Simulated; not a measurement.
Reaction (substitution at a C–O bond): `CCOC=O` + H–F → `CCF` + `O=CO`

Program: an electronic-structure code. Geometries: PBE0-D4/def2-TZVP. ΔE: electronic, gas phase. CCSD(T)/CBS adds triple-zeta CCSD(T) − MP2 to the extrapolated MP2 energy (def2 sets, frozen cores). This one scheme is used for every species. Each species was taken in one conformer, which may not be the lowest.

| species | CCSD(T)/CBS(def2) energy (Eh) |
| --- | --- |
| `CCOC=O` | -268.11331 |
| H–F | -100.39570 |
| `CCF` | -178.90141 |
| `O=CO` | -189.60296 |

Q: Work out ΔE.

A: ΔE = (-178.90141) + (-189.60296) − (-268.11331) − (-100.39570) = 0.00464 Eh = +2.9 kcal/mol.

Largest T1 diagnostic among the species: 0.016.

In def2-TZVPP, CCSD(T) changes the Hartree–Fock value by +4.8 kcal/mol (the triples alone add +0.7 kcal/mol) and MP2 changes it by +6.1 kcal/mol. The D4 term adds +1.9 kcal/mol with B3LYP and +1.1 kcal/mol with PBE0; it sums over pairs of atoms, weighted by their polarisabilities, and B3LYP, whose exchange is more repulsive, gets the larger term.

B3LYP here is the variant with VWN-RPA as its local correlation; programs differ in this.

Wall-clock times of runs on species here (2 to 11 atoms): PBE0-D4/def2-TZVPP single point (4 runs), 0.15 to 1.6 s each on 2 to 4 threads; PBE0-D4/def2-TZVP vibrational analysis (3 runs), 1.2 to 51 s each on 2 threads. They ran on AMD EPYC or Arm Neoverse V2 (where recorded). Some hosts were shared, so the times are rough. The program was a development build.
